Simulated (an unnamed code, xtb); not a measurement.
One start relaxed at several levels (xtb for GFN2-xTB, else the unnamed code in def2-TZVP; correlated levels with the program's default frozen cores; the unnamed code runs unrestricted): [water]+ (intended: bonds O1–H2, O1–H3), bond O1-H3 stretched by 1.4 A.

```xyz
3

O     -0.6099    -0.1534     0.4191
H     -0.0422    -0.8249     0.8026
H      0.6521     0.9783    -1.2217
```
Charge +1, spin multiplicity 2.

Bonds are judged by distance (1.2 times the sum of covalent radii, 1.32 for bridging hydrogen, 1.5 where pieces are held stiffly; atoms across a flat four-ring of two O, N, S or halogen bridges, and doubly bridged s-block atoms, are not joined).

The multiplicity alone is fixed; the levels may sit in different spatial states.

| level | first stationary point | lowering from it (kcal/mol) | final structure | point group | O–H bonds (Å) | lowest mode (cm⁻¹) | rough cost (core-s, shared machine) |
|---|---|---|---|---|---|---|---|
| GFN2-xTB | minimum | 0.0 | same bonds | C2v | 1.005 | 1010 | - |
| HF | minimum | 0.0 | same bonds | C2v | 0.983 | 1520 | 4 |
| MP2 | minimum | 0.0 | same bonds | C2v | 1.002 | 1450 | 9 |
| CCSD(T) | minimum | 0.0 | same bonds | C2v | 1.005 to 1.006 | 1456 | 70 |

GFN2-xTB: This xTB method has no spin polarisation; the multiplicity only sets the occupations.
HF: At the end point <S²> = 0.76.
MP2, CCSD(T): At the end point <S²> of the reference = 0.76.
